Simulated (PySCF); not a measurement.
# SiF2 (SMILES F[Si]F) at M06-2X/STO-6G

What is the energy change on altering one bond length of SiF2 at M06-2X/STO-6G? 

The results are computed with PySCF 2.14.0.

8 further runs of the same task are left out: 8 set aside as unsound or not needed.

### Step 1. The system as given

SiF2: 3 atoms, total charge 0, spin state singlet. SMILES: `F[Si]F`. The shape is that of a PBE0-D4/def2-TZVP optimisation.

Bond lengths: F1–Si2 1.602 Å, Si2–F3 1.602 Å. Angles: F1–Si2–F3 100.6°.

### Step 2. The energy at M06-2X/STO-6G

File run.py:

```python
from pyscf import gto, dft

system = gto.M(
    atom='F 0.166300 1.246800 0.229400; Si -0.594900 -0.046400 -0.330100; F 0.428600 -1.200400 0.100700',
    charge=0,
    verbose=3,
    max_memory=1860,
    basis='sto-6g',
)

mf = dft.RKS(system)
mf.xc = 'm06-2x'
mf.conv_tol = 1e-10
mf.grids.level = 5
mf.kernel()
if not mf.converged:
    mf = mf.newton().run(mf.mo_coeff, mf.mo_occ)

e_final = mf.e_tot
print('E(%s) = %.9f' % ('M06-2X', e_final))
```

The run is started by

```console
$ OMP_NUM_THREADS=1 python run.py
```

The program printed:

```text
converged SCF energy = -486.998180467439
E(M06-2X) = -486.998180467
```

Wall time 2.3 s (1 thread of Intel Xeon 6975P-C (Granite Rapids), shared host); peak memory 0.2 GiB.

### Step 3. The distorted shape at the same level

File calc.py:

```python
from pyscf import gto, dft

system = gto.Mole()
system.atom = '''
F     -0.072541     2.792231     0.270696
Si    -1.511000     0.348437    -0.786606
F      0.809937    -2.268427     0.190295
'''
system.basis = 'sto-6g'
system.verbose = 3
system.max_memory = 1860
system.unit = 'bohr'
system.build()

ks = dft.RKS(system, xc='m06-2x')
ks.conv_tol = 1e-10
ks.grids.level = 5
ks.kernel()
if not ks.converged:
    ks = ks.newton().run(ks.mo_coeff, ks.mo_occ)

etot = ks.e_tot
print('Final energy', etot)
```

The run is started by

```console
$ OMP_NUM_THREADS=1 python calc.py
```

The program printed:

```text
converged SCF energy = -486.956453583009
Final energy -486.95645358300885
```

Wall time 2.8 s (1 thread of Intel Xeon 6975P-C (Granite Rapids), shared host); peak memory 0.2 GiB.

### Step 4. Results

At M06-2X/STO-6G:

| quantity | value |
| --- | --- |
| first shape: total energy | -486.99818 Eh |
| first shape: dipole moment | 0.44 D |
| first shape: HOMO energy | -4.78 eV |
| first shape: LUMO energy | 3.86 eV |
| first shape: HOMO–LUMO gap | 8.63 eV |
| distorted shape: total energy | -486.95645 Eh |
| distorted shape: dipole moment | 1.37 D |
| distorted shape: HOMO energy | -4.83 eV |
| distorted shape: LUMO energy | 2.99 eV |
| distorted shape: HOMO–LUMO gap | 7.82 eV |
| energy change with the Si2–F3 bond stretched from 1.602 to 1.922 Å | 1.135 eV |

In words: With the Si2–F3 bond stretched from 1.602 to 1.922 Å the energy rises by 1.14 eV (110 kJ/mol). The first shape isn't relaxed at this level, so the change isn't measured from a minimum. The minimal basis adds a large error of its own.
